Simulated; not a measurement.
System: litharge SnO. Method: G0W0@HSE06 (plane waves, hard PAW, contour deformation).

The same calculation (at the measured cell, 17.464 Å³/atom) with different numerical settings; throughout: k mesh 2×2×2:

| run | response cutoff (eV) | empty bands | quasiparticle gap on the mesh (eV) | quasiparticle gap at Γ (eV) | rough time |
|---|---|---|---|---|---|
| 1 | 100 | 291 | 0.400 | 2.929 | 6 core-min |
| 2 | 150 | 535 | 0.532 | 3.023 | 9 core-min |
| 3 | 200 | 824 | 0.606 | 3.069 | 20 core-min |
| 4 | 250 | 1152 | 0.649 | 3.093 | 50 core-min |
| 5 | 300 | 1514 | 0.674 | 3.104 | 90 core-min |

In the column quasiparticle gap on the mesh (eV) the first row differs from the last by -0.274 and the next to last by -0.025.

The last row is no converged limit: other settings stay fixed.

Spin–orbit coupling is not included.

Note: filled d or f shells below the valence bands can shift G0W0 gaps through exchange with them, which wasn't tested here. Note: GW on a hybrid start was not checked against another program.
